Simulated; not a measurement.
# Ligand exchange: C4H8O + HOF → C4H8O2 + HF

Species: C4H8O `C=COCC`, singlet; HOF (hypofluorous acid) `OF`, singlet; C4H8O2 (2-(vinyloxy)ethanol) `C=COCCO`, singlet; HF (hydrogen fluoride), singlet. The partners trade H for OH: C–H and F–OH bonds give way to C–OH and F–H.

Shapes, held fixed at every level: PBE0-D4/def2-TZVP. Flexible molecules stand in one conformer, not always the lowest. Programs: an electronic-structure code. Electronic energies: no zero-point or thermal term.

(1) Estimate ΔE of this reaction.

Results:

(1) The highest level, CCSD(T)/CBS estimate, gives ΔE = -346.0 kJ/mol; the levels span -360.2 to -310.6. The column of differences is taken from that level and isn't an error. No measured value is set beside it here. The CBS estimate extrapolates MP2 from def2-TZVPP and def2-QZVPP and adds CCSD(T) − MP2 in the triple-zeta set, cores frozen.

```csv
level,kind,ΔE (kJ/mol),less CCSD(T)/CBS estimate
PBE-D4/def2-TZVPP,GGA,-310.6,+35.4
B3LYP-D4/def2-TZVPP,global hybrid,-323.0,+23.0
wB97M-V/def2-TZVPP,range-separated hybrid,-330.8,+15.2
B2PLYP/def2-TZVPP,double hybrid,-332.5,+13.5
MP2/def2-TZVPP,perturbation theory,-360.2,-14.2
CCSD(T)/def2-TZVPP,coupled cluster or CI,-337.9,+8.1
CCSD(T)/CBS estimate,coupled cluster or CI,-346.0,0.0
```

Time and hardware: 18 of the runs behind this (inputs of 2 to 14 atoms) needed 0.2 s to 3.4 min of wall time each (median 2.6 s), on 2 to 4 threads of AMD EPYC 7R13 or Arm Neoverse V1 (where recorded), plus one NVIDIA H100 GPU for 5 of the runs. Some hosts and some GPUs were shared with other jobs. The program was a development build.
